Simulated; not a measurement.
PBE against CCSD(T) for fluoromethane. Each level is taken at its own relaxed geometries (where no basis is named, def2-TZVP; correlated levels with the program's default frozen cores; DFT functionals carry a dispersion term only where D3 is named; B3LYP without a tag has the VWN-RPA local term).

The structure compared is the lowest at CCSD(T) among those that both levels reach and that pass the checks made (modes over 15 cm⁻¹, clear bonding, no singlet with degenerate open orbitals and, where defined, T1 under 0.022 for singlets or 0.03 for open shells and <S²> within 0.1 of the pure value). Its geometry at CCSD(T):

```xyz
5

C     -0.0641     0.0094     0.0050
F      1.3025    -0.1910    -0.1013
H     -0.3637    -0.1420     1.0446
H     -0.2970     1.0301    -0.3073
H     -0.5776    -0.7065    -0.6411
```
Charge 0, spin multiplicity 1.

| quantity | B3LYP/6-31G* | PBE | r2SCAN | r2SCANh | PBE0 | CAM-B3LYP | MP2 | CCSD(T) | PBE − CCSD(T) |
|---|---|---|---|---|---|---|---|---|---|
| mean C–H bond of the singlet (Å) | 1.096 | 1.100 | 1.092 | 1.090 | 1.092 | 1.090 | 1.089 | 1.092 | +0.008 |
| mean F–C bond of the singlet (Å) | 1.383 | 1.395 | 1.387 | 1.381 | 1.376 | 1.382 | 1.385 | 1.385 | +0.010 |
| highest mode of the singlet (cm⁻¹) | 3112 | 3039 | 3111 | 3137 | 3130 | 3138 | 3187 | 3131 | -92 |
| harmonic zero-point energy of the singlet (kcal/mol) | 24.79 | 23.84 | 24.52 | 24.75 | 24.68 | 24.76 | 25.09 | 24.79 | -0.94 |

Singlets are restricted at MP2, CCSD(T). Singlets are unrestricted at B3LYP/6-31G*, PBE, r2SCAN, r2SCANh, PBE0, CAM-B3LYP. CCSD(T) started from a stationary point reached with r2SCANh/def2-TZVP; MP2 started from a stationary point reached with r2SCANh/def2-TZVP. Only some starts were tried; other isomers or loose complexes may lie lower. Multiplicity 3 is left out (a mode under 15 cm⁻¹ at CCSD(T)). Multiplicity 5 is left out (unconverged or unlike at the two levels, or too high above the lowest end found). Modes are matched by rank, not by symmetry. 

CCSD(T) is a level with limits of its own, so these are differences from it and not errors. Differences are taken before rounding.
Bonds are judged by distance (1.2 times the sum of covalent radii, 1.32 for bridging hydrogen, 1.5 where pieces are held stiffly; atoms across a flat four-ring of two O, N, S or halogen bridges, and doubly bridged s-block atoms, are not joined).
